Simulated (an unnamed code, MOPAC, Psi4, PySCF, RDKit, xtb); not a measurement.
Pair of molecules: H2O (SMILES O) (first 3 atoms) with CH4O (SMILES CO); geometry from B3LYP-D3(BJ)/def2-TZVP, rigid monomers moved along the line of their centres of mass till H3···O5 is 1.71 Å.
(charge 0, multiplicity 1):
```xyz
9

O     -0.11369     0.04846    -0.30979
H      0.66020    -0.16211    -0.84044
H      0.09777    -0.25651     0.58884
C      0.20136     0.75449     2.86050
O      0.33432    -0.53482     2.25757
H     -0.78623     1.18569     2.67722
H      0.94994     1.39307     2.39656
H      0.38920     0.71076     3.93669
H     -0.33173    -1.12427     2.62622
```

```csv
level,interaction energy (kcal/mol),"minus MP2/CBS(aug-cc-pVDZ, aug-cc-pVTZ) + ΔCCSD(T)/aug-cc-pVDZ"
MMFF94,-5.18,-0.43
UFF,86.63,91.38
GFN-FF,-4.67,0.08
AM1,1.72,6.46
PM3,-2.11,2.63
PM6,-3.80,0.94
PM7,-6.59,-1.84
GFN1-xTB,-3.49,1.26
GFN2-xTB,-4.17,0.58
HF/STO-3G (no counterpoise),-5.26,-0.52
HF/3-21G (no counterpoise),-9.93,-5.18
HF/6-31G*,-2.72,2.02
HF/aug-cc-pVDZ,-2.14,2.61
HF/aug-cc-pVTZ,-2.18,2.57
PBE/def2-TZVPPD,-4.56,0.18
PBE-D3(BJ)/def2-TZVPPD,-5.36,-0.61
PBE-D4/def2-TZVPPD,-5.30,-0.55
BP86/6-31G* (no counterpoise),-6.24,-1.49
r2SCAN-D4/def2-TZVPPD,-5.41,-0.66
B3LYP/3-21G (no counterpoise),-12.43,-7.69
B3LYP/6-31G*,-4.26,0.48
B3LYP/6-31G* (no counterpoise),-6.63,-1.88
B3LYP/6-311+G** (no counterpoise),-5.17,-0.42
B3LYP/def2-TZVPPD,-3.91,0.84
B3LYP-D4/def2-TZVPPD,-5.04,-0.29
PBE0/def2-TZVPPD,-4.68,0.07
PBE0-D3(BJ)/def2-TZVPPD,-5.38,-0.63
PBE0-D4/def2-TZVPPD,-5.32,-0.58
M06-2X/6-31G* (no counterpoise),-7.29,-2.54
wB97X-V/def2-TZVPPD,-4.89,-0.14
MP2/6-31G* (no counterpoise),-6.61,-1.87
MP2/aug-cc-pVDZ,-4.03,0.72
MP2/aug-cc-pVTZ,-4.70,0.04
"MP2/CBS(aug-cc-pVDZ, aug-cc-pVTZ)",-4.97,-0.22
SCS-MP2/aug-cc-pVDZ,-3.18,1.57
SCS-MP2/aug-cc-pVTZ,-3.80,0.95
CCSD/aug-cc-pVDZ,-3.46,1.29
CCSD(T)/aug-cc-pVDZ,-3.80,0.94
"MP2/CBS(aug-cc-pVDZ, aug-cc-pVTZ) + ΔCCSD(T)/aug-cc-pVDZ",-4.75,0.00
SAPT0/jun-cc-pV(D+d)Z,-5.10,-0.35
```

 The comparison column counts from a level with limits of its own.

The rows run from -12.43 (B3LYP/3-21G (no counterpoise)) to 86.63 kcal/mol (UFF). From aug-cc-pVDZ to aug-cc-pVTZ MP2 changes by -0.68. The dispersion term adds -0.80 in PBE-D3(BJ), -0.74 in PBE-D4, -1.13 in B3LYP-D4. The 4 functionals in def2-TZVPPD without D3 or D4 span 0.98, from wB97X-V to B3LYP.

Monomers are frozen at their geometry in the pair; levels with a basis set take the counterpoise correction. Rows marked so take none. RDKit's UFF carries no charges.

Frozen-core correlation. CBS(a, b) extrapolates the correlation energy as X⁻³ and adds the Hartree–Fock energy of set b. Rows in 3-21G, 6-311+G**, 6-31G*, STO-3G carry no dispersion term and start afresh at each structure (6-31G* with six Cartesian d functions). MP2/6-31G* freezes PySCF's default core. The state that AM1, PM3, PM6, PM7 reach isn't checked; PM7 holds dispersion and hydrogen-bond terms.

Codes used: unnamed code (Gaussian basis) for Hartree–Fock, density functionals and correlated methods; MOPAC for AM1, PM3, PM6, PM7 (differences of heats of formation); Psi4 for SAPT; PySCF for 3-21G rows, 6-311+G** rows, 6-31G* rows, STO-3G rows, the dispersion terms; RDKit for the force fields; xtb for the GFN methods. Each number belongs to the level named beside it.

The unnamed code is a first-principles code.
